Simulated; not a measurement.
Input file for the program: U-CCSD(T)/cc-pV(T+d)Z on S2, 2S+1 = 3, a point of a bond scan (R = 2.570 Å). Files ending in .json are basis or fitting sets from the Basis Set Exchange.

Input:
```yaml
crystal:
  periodic: [false, false, false]
  atoms:
    - {symbol: S, position_ang: [-0.00000000, -0.00000000, -0.95183732]}
    - {symbol: S, position_ang: [0.00000000, 0.00000000, 1.61812344]}
basis:
  gaussian:
    orbitals: cc-pV_T+d_Z.json
magnetization: {spin_polarized: true, initial_magnetization: 2}
correlation: {method: ccsd_t, electrons: outside_noble_gas}
scf: {omitted_lower_state_checks: [cluster_reference]}
```

The log:

```
Functional definition: HF
[...]
these checks for a lower state are left out or cut short: cluster_reference
integrals: 0.08 GiB planned
455 factors; integrals over basis functions are off by at most 9.7e-4 eV
mean field: 0.15 GiB planned
mean field evaluation 1: about -21631.4456 eV, gradient 6.1e0 eV
mean field evaluation 2: about -21631.4549 eV, gradient 6.1e0 eV
mean field evaluation 4: about -21631.8752 eV, gradient 1.2e0 eV
mean field evaluation 8: about -21631.8917 eV, gradient 2.9e-2 eV
mean field evaluation 16: about -21631.8917 eV, gradient 1.4e-4 eV
mean field evaluation 32: about -21633.5284 eV, gradient 2.8e-4 eV
mean field evaluation 64: about -21632.0658 eV, gradient 1.2e0 eV
mean field evaluation 96: about -21632.5834 eV, gradient 8.2e-4 eV
mean field evaluation 128: about -21632.9916 eV, gradient 2.9e-4 eV
mean field evaluation 160: about -21632.9916 eV, gradient 5.4e-5 eV
mean field evaluation 192: about -21632.5296 eV, gradient 2.0e0 eV
mean field evaluation 224: about -21633.3462 eV, gradient 1.5e0 eV
mean field evaluation 256: about -21633.2726 eV, gradient 6.4e-2 eV
mean field evaluation 288: about -21632.9910 eV, gradient 3.1e-3 eV
mean field evaluation 320: about -21631.8643 eV, gradient 1.2e0 eV
mean field -21633.52837940 eV, -795.0175042109 hartree, gradient 1.6e-6 eV, S^2 2.540684; 27 other end points of the search recorded, 0 dependent functions left out
10 core orbitals not correlated
reference -21633.52837940 eV, -795.0175042109 hartree; 7, 5 occupied and 61, 63 virtual orbitals, 455 factors
second order -7.01268527 eV of doubles, -0.00000000 eV of singles
coupled cluster: 0.21 GiB planned
cycle   1  -7.91174684 eV  change   -9.0e-1 eV  update   1.0e-1
cycle   2  -8.33654795 eV  change   -4.2e-1 eV  update   5.4e-2
cycle   3  -8.48587513 eV  change   -1.5e-1 eV  update   4.8e-2
cycle   4  -8.64411312 eV  change   -1.6e-1 eV  update   3.5e-2
cycle   5  -8.69596776 eV  change   -5.2e-2 eV  update   1.8e-2
cycle   6  -8.72233978 eV  change   -2.6e-2 eV  update   9.3e-3
cycle   7  -8.73665725 eV  change   -1.4e-2 eV  update   5.7e-3
cycle   8  -8.73665181 eV  change    5.4e-6 eV  update   3.7e-3
cycle   9  -8.73927918 eV  change   -2.6e-3 eV  update   2.1e-3
cycle  10  -8.74052283 eV  change   -1.2e-3 eV  update   1.3e-3
cycle  11  -8.74075256 eV  change   -2.3e-4 eV  update   8.0e-4
cycle  12  -8.74075395 eV  change   -1.4e-6 eV  update   4.5e-4
cycle  13  -8.74033326 eV  change    4.2e-4 eV  update   2.0e-4
cycle  14  -8.74018866 eV  change    1.4e-4 eV  update   7.2e-5
cycle  15  -8.74017786 eV  change    1.1e-5 eV  update   3.8e-5
cycle  16  -8.74014712 eV  change    3.1e-5 eV  update   2.1e-5
cycle  17  -8.74013853 eV  change    8.6e-6 eV  update   1.4e-5
cycle  18  -8.74012300 eV  change    1.6e-5 eV  update   8.9e-6
cycle  19  -8.74011578 eV  change    7.2e-6 eV  update   5.1e-6
coupled cluster: 0.21 GiB planned
perturbative correction -0.60739382 eV, -0.0223213110 hartree
Total energy: -21642.87588900 eV, -795.3610188526 hartree
Checks for a lower state left out: cluster_reference
```

Self-consistency was reached. Its determinant has ⟨S²⟩ = 2.54, a mixture of spin states.

Cost: around 19 core-seconds (rough).
